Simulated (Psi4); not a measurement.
# [OF2]+ (SMILES F[O+]F): UPBE/def2-TZVPD (sweep point 8)

What is the vertical electron affinity of [OF2]+ at UPBE/def2-TZVPD (sweep point 8)? 

Program for the calculation: Psi4 1.11.

4 further runs of the same task are left out: 4 set aside as unsound or not needed.

**1. The molecule**

[OF2]+: 3 atoms, total charge +1, spin state doublet. As SMILES, `F[O+]F`. The shape is that of a GFN2-xTB optimisation.

Bond lengths: F1–O2 1.287 Å, O2–F3 1.287 Å. Angles: F1–O2–F3 110.7°.

**2. The energy at UPBE/def2-TZVPD (sweep point 8)**

Contents of calc.inp:

```
memory 1600 mb

molecule {
  1 2
  F      1.75427056    -0.56572731     0.90506543
  O      0.00113384     0.91636599     0.10096807
  F     -1.75540439    -0.35061979    -1.00605239
  units bohr
  symmetry c1
}

set globals {
  basis                def2-TZVPD
  reference            uks
  puream               true
  scf_type             pk
  dft_radial_points    250
  dft_spherical_points 1202
  maxiter              150
}

energy('pbe')
print_variables()
```

Command:

```sh
$ psi4 -n 1 calc.inp calc.out
```

calc.out:

```text
[...]
  Running in c1 symmetry.
[...]
  Nuclear repulsion =   79.441141833396102
[...]
  Multiplicity = 2
[...]
  Nalpha       = 13
  Nbeta        = 12
[...]
    Number of basis functions: 120
[...]
   @UKS iter   1:  -274.02975467232369    5.05332e-01   3.35573e-03 DIIS/ADIIS
[...]
   @UKS iter   9:  -274.08495543155254   -1.45568e-08   2.93707e-07 DIIS
[...]
   @S^2 Observed:                7.514751075E-01
[...]
    Orbital Energies [Eh]
    ---------------------
    Alpha Occupied:
       1A    -24.762214     2A    -24.762192     3A    -19.439088
       4A     -1.739000     5A     -1.578946     6A     -1.245987
       7A     -1.008904     8A     -0.948631     9A     -0.941745
      10A     -0.809155    11A     -0.775262    12A     -0.767726
      13A     -0.688766
    Alpha Virtual:
      14A     -0.476778    15A     -0.414861    16A     -0.193430
      17A     -0.135418    18A     -0.130065    19A     -0.129370
      20A     -0.063725    21A     -0.059576    22A     -0.052891
      23A     -0.045802    24A     -0.043462    25A      0.025026
[...]
  @UKS Final Energy:  -274.08495543155254
   => Energetics <=
    Nuclear Repulsion Energy =             79.4411418333961024
    One-Electron Energy =                -528.5574831101911286
    Two-Electron Energy =                 203.7060612906547590
    DFT Exchange-Correlation Energy =     -28.6746754454122872
    Empirical Dispersion Energy =           0.0000000000000000
    VV10 Nonlocal Energy =                  0.0000000000000000
    Total Energy =                       -274.0849554315525438
[...]
 Multipole Moments:
 ------------------------------------------------------------------------------------
     Multipole            Electronic (a.u.)      Nuclear  (a.u.)        Total (a.u.)
 ------------------------------------------------------------------------------------
 L = 1.  Multiply by 2.5417464519 to convert [e a0] to [Debye]
 Dipole X            :         -0.0138200            0.0222006            0.0083806
 Dipole Y            :         -0.2544966            0.4108900            0.1563934
 Dipole Z            :          0.0000000           -0.0000000            0.0000000
 Magnitude           :                                                    0.1566177
[...]
```

It took 50 s on 1 thread of Intel Xeon Platinum 8488C (Sapphire Rapids), shared host; peak memory 0.81 GiB.

**3. Singlet neutral OF2 at the same level**

Contents of f2o.inp:

```
memory 1600 MB

molecule system {
  0 1
  F      1.75427056    -0.56572731     0.90506543
  O      0.00113384     0.91636599     0.10096807
  F     -1.75540439    -0.35061979    -1.00605239
  units bohr
  symmetry c1
}

set basis def2-TZVPD
set puream true
set scf_type pk
set dft_radial_points 250
set dft_spherical_points 1202

E, wfn = energy('pbe', return_wfn=True)
print_variables()
```

Command:

```sh
$ psi4 -n 1 f2o.inp f2o.out
```

f2o.out:

```text
[...]
  Running in c1 symmetry.
[...]
  Nuclear repulsion =   79.441141833396102
[...]
  Multiplicity = 1
[...]
  Nalpha       = 13
  Nbeta        = 13
[...]
    Number of basis functions: 120
[...]
   @RKS iter   1:  -274.49061582556186    4.44707e-02   2.80915e-03 ADIIS/DIIS
[...]
   @RKS iter   7:  -274.51982684524148   -2.51331e-08   3.77356e-07 DIIS
[...]
    Orbital Energies [Eh]
    ---------------------
    Doubly Occupied:
       1A    -24.344053     2A    -24.344026     3A    -18.945625
       4A     -1.324505     5A     -1.181585     6A     -0.836194
       7A     -0.614414     8A     -0.545455     9A     -0.521753
      10A     -0.411837    11A     -0.400948    12A     -0.381448
      13A     -0.245821
[...]
  @RKS Final Energy:  -274.51982684524148
   => Energetics <=
    Nuclear Repulsion Energy =             79.4411418333961024
    One-Electron Energy =                -538.9343545905205701
    Two-Electron Energy =                 214.1305630702203189
    DFT Exchange-Correlation Energy =     -29.1571771583373298
    Empirical Dispersion Energy =           0.0000000000000000
    VV10 Nonlocal Energy =                  0.0000000000000000
    Total Energy =                       -274.5198268452414823
[...]
 Multipole Moments:
 ------------------------------------------------------------------------------------
     Multipole            Electronic (a.u.)      Nuclear  (a.u.)        Total (a.u.)
 ------------------------------------------------------------------------------------
 L = 1.  Multiply by 2.5417464519 to convert [e a0] to [Debye]
 Dipole X            :         -0.0219950            0.0222006            0.0002057
 Dipole Y            :         -0.4061482            0.4108900            0.0047418
 Dipole Z            :          0.0000000           -0.0000000            0.0000000
 Magnitude           :                                                    0.0047462
[...]
```

It took 28 s on 1 thread of Intel Xeon Platinum 8488C (Sapphire Rapids), shared host; peak memory 0.81 GiB.

**4. Summary of results**

Level: UPBE/def2-TZVPD (sweep point 8).

| quantity | value |
| --- | --- |
| doublet [OF2]+: total energy | -274.08496 Eh |
| doublet [OF2]+: HOMO energy (highest over α and β) | -18.74 eV |
| doublet [OF2]+: LUMO energy (lowest over α and β) | -17.04 eV |
| doublet [OF2]+: ⟨S²⟩ | 0.751 |
| singlet neutral OF2: total energy | -274.51983 Eh |
| singlet neutral OF2: dipole moment | 0.01 D |
| singlet neutral OF2: HOMO energy | -6.69 eV |
| singlet neutral OF2: LUMO energy | -1.88 eV |
| singlet neutral OF2: HOMO–LUMO gap | 4.81 eV |
| vertical electron affinity (to the singlet neutral) | 11.833 eV |

At fixed nuclei the extra electron is bound by 11.83 eV (273 kcal/mol).
